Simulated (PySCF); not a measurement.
These are TPSSh-D3(BJ)/def2-TZVP // B3LYP-D3(BJ)/def2-TZVP (PySCF) values and carry that method's errors. Gas-phase values, no solvent. Excitations are Tamm–Dancoff values on a coarser integration grid. The basis has no diffuse functions, so Rydberg states are missing or too high.

Reference species (SMILES): `C1[C@H]2C[C@@H]12` (neutral, multiplicity 1).

```
Property                  Value
----------------------  -------
S1–T1 gap (TDA)         0.71 eV
S1 oscillator strength    0.001
HOMO–LUMO gap           7.83 eV
```

Changed species: `CC#CC`.

**Question.** Predict the effect on the S1–T1 gap (TDA), S1 oscillator strength and HOMO–LUMO gap.

**Answer.** the S1–T1 gap (TDA) goes up by 0.67 eV, to 1.38 eV; the S1 oscillator strength stays essentially unchanged; the HOMO–LUMO gap falls by 0.19 eV, to 7.64 eV.
